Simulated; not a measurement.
Reaction: C3H4O (SMILES C#CCO) → C2H (SMILES [C]#C, doublet) + CH3O (SMILES [CH2]O, doublet) (the C-C bond breaks)
Each species at its own B3LYP-D3(BJ)/def2-TZVP minimum, one conformer.

Property: bond dissociation energy (electronic), in kcal/mol. Radicals and triplets start from unrestricted determinants; spin-orbit coupling is neglected. CBS(X,Y): correlation extrapolated as X^-3, Hartree-Fock from the larger set. A bracket is a step between two methods taken in the basis named. Functionals run without relativity, which enters their misses. Double hybrids freeze cores in their MP2 part. 'core' is core correlation in cc-pwCVTZ, 'X2C' scalar relativity in cc-pVTZ-DK, both at CCSD(T). The UHF reference of C2H ([C]#C, doublet) is spin-contaminated (<S^2> up to 0.36 over the pure value in the sets run).

CCSD(T)/CBS(cc-pVTZ,cc-pVQZ) + [CCSDT(Q) - CCSD(T)]/cc-pVDZ + core + X2C gives 124.6 kcal/mol.

Q: How far off this value is PBE/def2-TZVPD, in which direction, and how far these levels: r2SCAN/def2-TZVPD, B3LYP/def2-TZVPD, PBE0/def2-TZVPD, wB97M-V/def2-TZVPD, B2PLYP/def2-TZVPD, CCSD(T)/CBS(cc-pVTZ,cc-pVQZ) + core + X2C?

A: PBE gives 123.9 kcal/mol, 0.7 kcal/mol below it. Differences of the others: r2SCAN/def2-TZVPD -6.0; B3LYP/def2-TZVPD -3.9; PBE0/def2-TZVPD -1.1; wB97M-V/def2-TZVPD 2.6; B2PLYP/def2-TZVPD -1.1; CCSD(T)/CBS(cc-pVTZ,cc-pVQZ) + core + X2C 0.8 kcal/mol.
